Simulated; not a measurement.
A made-up structure of C2H3OS (charge -1), closed shell:

O1  (-0.990, 1.137, 0.207)
C2  (0.257, 0.586, 0.286)
C3  (0.496, -0.664, -0.140)
S4  (0.788, -0.106, 1.861)
H5  (-1.508, 0.400, -0.199)
H6  (1.004, 1.246, 0.715)
H7  (1.510, -1.050, -0.052)
(Å)

It is relaxed with PBE-D4/def2-SVPD and then PBE0-D4/def2-TZVPD. Atoms count as bonded within 1.22 times the sum of their covalent radii (H–H: 0.88 Å). The end point is not checked to be a true minimum.

**Question.** Does its bonding change? (Judge from chemistry; the calculation decides.)

**Answer.** The calculation gives: No: no bond forms or breaks.

Where it ends: The first stage lowers the energy by 1.97 eV in 9 steps. It ends as C₂H₃OS ([OH][CH]1[CH][S]1), total charge -1:
O1  (-0.957, 1.179, 0.167)
C2  (0.305, 0.630, 0.426)
C3  (0.519, -0.757, 0.071)
S4  (0.517, -0.378, 1.954)
H5  (-1.455, 0.389, -0.093)
H6  (1.055, 1.418, 0.339)
H7  (1.574, -0.932, -0.185)
(Å)

Labels in which every atom is bracketed show which atoms are joined, not bond orders.

For scale, one of the runs: PBE0-D4/def2-TZVPD relaxation, 187 basis functions, launched by `dft run in.yaml --threads 2 --pin off --events-out ev --progress --plain --max-ram 4352MiB`. Hardware: 2 CPU threads of an Arm Neoverse V2, shared host. Wall time about 30 s.
